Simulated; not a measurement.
input.yaml

```yaml
crystal:
  lattice:
    - [3.5222800764, 0.0, 0.0]
    - [-1.7611400383, 3.0503840254, 0.0]
    - [0.0, 0.0, 11.5037667297]
  atoms:
    - { symbol: Cm, position: [0.0, 0.0, 0.0], spin: 7.0 }
    - { symbol: Cm, position: [0.0, 0.0, 0.5], spin: 7.0 }
    - { symbol: Cm, position: [0.3333333333, 0.6666666667, 0.25], spin: -7.0 }
    - { symbol: Cm, position: [0.6666666667, 0.3333333333, 0.75], spin: -7.0 }
hamiltonian:
  xc: revpbe
  pseudopotentials:
    kind: paw
    paw:
      Cm: "pseudopotentials/Cm.paw"
basis:
  ecutwfc: 420
  fft_grid_basis: typed
kpoints:
  mp_grid: { grid: [10, 10, 3], shift: [0, 0, 0] }
magnetization:
  spin_polarized: true
scf:
  occupations: { method: fermi_dirac, width: 0.05 }
relax:
  max_steps: 60
  f_tol: 0.01
  cell: { fix: [volume] }
```

Output

```
Engine: dft, x86_64-unknown-linux-gnu
Pseudopotentials: kind: paw
Pseudopotential: Cm, paw, valence charge 18, recommended cutoff 420 eV (normal) 
Functional definition: revPBE
  parameter kappa = 1.245
  parameter beta = 0.06672455060314922
  exchange = pbe_x(kappa = kappa, mu = beta*pi^2/3)
  correlation = pbe_c(beta = beta)
Crystal: 4 atoms, lattice volume = 123.600 Å³
Basis set: ecut = 420 eV, 2385 PW (Γ), exchange–correlation on 48×48×160 points (8 copies of the dense FFT grid, shifted against one another)
Bands: 60, of which v1, the nominal top of the filled ones, is band 36 counted from 1 (35 counted from 0)
Symmetry: 24 space group operations
Space group: P63/mmc (ITA 194), of the structure as read, at distance tolerance 5.0e-5 Å
Magnetic group: BNS 194.263 (UNI 1493), of the structure as read, at distance tolerance 5.0e-5 Å
k-points: 28 of 300
Non-local potential: Cm, projectors of the file, l = 0: 3, l = 1: 2, l = 2: 2, l = 3: 3
PAW form: soft (Blöchl's): semilocal exchange-correlation on the pseudo side does not see the compensation charge
PAW frozen core: Cm, regenerated for the run's functional, and the local potential with it (the file was generated under x = pbe(κ = 0.804, μ = 0.2195149727645171), c = pbe(β = 0.06672455060314922))
PAW one-centre angular grid: Cm, 590 points (default); XC on 64 Gauss nodes
Initial density: superposition of atomic densities (chi_scale 0.1, normalization cell)
Starting moments: Σ|m| = 28 μB on 4 of 4 sites
Starting magnetic order: compensated ferrimagnet; no operation exchanges its spin sublattices
Initial wavefunctions: pseudopotential atomic-orbital guess
Functional: x = revpbe(κ = 1.245, μ = 0.2195149727645171), c = pbe(β = 0.06672455060314922)
iter 1 solved again at ethr=6.25e-4 eV; its pass at ethr=3.10e-3 eV (dr2=4.50e-1 eV) is discarded
SCF iter   1: F=—  HF=-64838.292889 eV  |F-HF|=—  |Δ(HF+E_count)|=         —  Δρ=1.13e-2 (↑1.12e-2 ↓1.13e-2)  dr2=4.49e-1  dr2_m=4.66e-2  M=0.029 μB ∫|m|=28.307 μB  β_m=0.30  ethr=6.25e-4  ⟨swp⟩=1.9  Hψ=14336  notcnv=0
Mixer restart at iter 1: flushing history
spin=Collinear: Kerker preconditioning applied to the charge; magnetization (m = ρ↑ − ρ↓) channel mixes plain (no charge-response kernel on spin).
SCF iter   2: F=—  HF=-64838.266441 eV  |F-HF|=—  |Δ(HF+E_count)|=   2.64e-2  Δρ=7.95e-3 (↑7.87e-3 ↓7.95e-3)  dr2=2.39e-1  dr2_m=2.16e-2  M=0.035 μB ∫|m|=28.431 μB  β_m=0.65  ethr=6.24e-4  ⟨swp⟩=2.0  Hψ=4614  notcnv=0
...
SCF iter   6: F=—  HF=-64838.283238 eV  |F-HF|=—  |Δ(HF+E_count)|=  1.31e-10  Δρ=7.76e-8 (↑7.02e-8 ↓7.76e-8)  dr2=1.88e-11  dr2_m=3.14e-12  M=0.119 μB ∫|m|=28.760 μB  β_m=0.96  ethr=1.00e-12  ⟨swp⟩=2.2  Hψ=4381  notcnv=0
SCF iter   7: F=-64838.283238 eV  HF=-64838.283238 eV  |F-HF|=1.46e-11  |Δ(HF+E_count)|=  1.46e-11  Δρ=3.84e-8 (↑3.31e-8 ↓3.84e-8)  dr2=4.83e-12  dr2_m=6.59e-13  M=0.119 μB ∫|m|=28.760 μB  ethr=1.00e-12  ⟨swp⟩=2.0  Hψ=8749  notcnv=0
SCF 3 converged in 7 iterations: F = -64838.283238 eV  dr2 = 4.83e-12
relax step   3: F+E_penalty+E_count = -64838.28323763 eV  Δ(F+E_penalty+E_count) = -7.183e-6 eV  max|allowed force component| = 1.908e-17 eV/Å  Δτ_max = 0.0000 Å  P = +0.954 GPa  Ω = 123.600 Å³  fix = [volume]  reactions: volume +0.954 GPa  stress off target by 3.95e-2 GPa on what of the cell is left free  SCF on the basis re-selected at this cell (its energy is not comparable with the rows above)  (7 SCF iters)
basis re-selected at this cell: Δ(F+E_penalty+E_count) = -7.183e-6 eV, ΔP = +0.000 GPa vs the last step (what re-selecting the basis moved, of the pressure what is left beyond the Pulay correction that the steps carried, after the strain that the cell walked since its last selection, with what the two solves' SCF thresholds leave and, on support functions, any second-order correction that the steps lacked; it is no measure of the basis error at this ecutwfc). This SCF's stress stands 3.95e-2 GPa from its target on what of the cell is left free (relax.cell.stress_tol is 5.00e-2 GPa) and its largest allowed force component is 1.91e-17 eV/Å (relax.f_tol is 1.00e-2 eV/Å): within both
SCF converged after 7 iterations
Magnetization: 0.1192 μB (36.0596 up, 35.9404 down)
Absolute magnetization: 28.7601 μB (∫|ρ↑−ρ↓|, with the PAW one-centre terms)
Spin contamination: 14.1007 ħ² per cell (⟨S²⟩ above its minimum at these occupations)
Per-site moments (μB) at R_I (Å): [(6.986386424785448, 1.4392532662329955), (6.986386424785453, 1.4392532662329955), (-6.948972250812914, 1.4392532662329955), (-6.948972250812913, 1.4392532662329958)]
Free energy (F): -64838.283238 eV
Harris-Foulkes:  -64838.283238 eV  (|F-HF|=1.46e-11)
Internal energy: -64838.242482 eV  (E = F + TS)
E sigma→0 (E₀):  -64838.262860 eV
Entropy (-TS):   -0.040756 eV (-10.189 meV/atom)
Fermi energy:    15.262645 eV
--- Per-component energies (eV) ---
  E_band       = 110.433839
  E_kinetic    = 1430.609560
  E_local      = -7067.485368  (includes V_loc(G=0)·N_el)
  E_nonlocal   = 3124.470001
  E_hartree    = 2648.937029
  E_xc         = -705.328318
  E_vxc        = -769.398702  (∫ρ·V_xc dr)
  E_paw        = -55682.243997  (= ΣΔE_a)
  E_vpaw       = -1905.635773  (= ΣTr[D̂ρ^β])
  E_aug_tail   = 0.000004  (compensation charges beyond the density's cutoff)
  E_ewald      = -8587.233708
  E_core_change = 0.032314  (= ΣΔE_core)
  E_smearing   = -0.040756  (= −TS)
  E_closure    = 0.000000  (closes the sum)
  Σ components = -64838.283238   (vs F -64838.283238, Δ=0.00e0)
--- Forces (eV/Å), atoms counted from 1 ---
  atom   1  Cm     0.00000000    -0.00000000    -0.00000000
  atom   2  Cm    -0.00000000    -0.00000000     0.00000000
  atom   3  Cm     0.00000000     0.00000000    -0.00000000
  atom   4  Cm    -0.00000000    -0.00000000     0.00000000
  max |Σ_I F_I| component: 2.31e-18 eV/Å
--- Stress (GPa, compression-positive) ---
        0.973674      -0.000000       0.000000
        0.000000       0.973674       0.000000
        0.000000       0.000000       0.914451
  P = ⅓ Tr σ = 0.9539 GPa (9.539 kbar)
--- Relaxed structure (2 steps of the walk, 2 accepted, 1 SCFs on fresh bases) ---
  F+E_penalty+E_count = -64838.28323763 eV   max|allowed force component| = 1.908e-17 eV/Å   (the final SCF, on the basis selected at the relaxed cell)
  cell:  # Å, volume = 123.6000 Å³
    - [3.5564538697629735, 5.829525798591474e-11, 0.0]
    - [-1.778226934931972, 3.079979398573061, 0.0]
    - [0.0, 0.0, 11.283750617783728]
  atoms:
    - { symbol: Cm, position: [-1.9541527278400285e-35, -2.6307206023021153e-36, 0.0] }
    - { symbol: Cm, position: [-2.4802968483843835e-35, -1.3153603012890463e-35, 0.49999999999999994] }
    - { symbol: Cm, position: [0.3333333333333334, 0.6666666666666666, 0.24999999999999997] }
    - { symbol: Cm, position: [0.6666666666666666, 0.33333333333333326, 0.7499999999999999] }
```

Open f shells have many self-consistent states, so the state found may not be the lowest.

The revPBE relaxation behind this (4 atoms in its input) took 7.1 s on 4 threads (processor not recorded). The program was a development build.
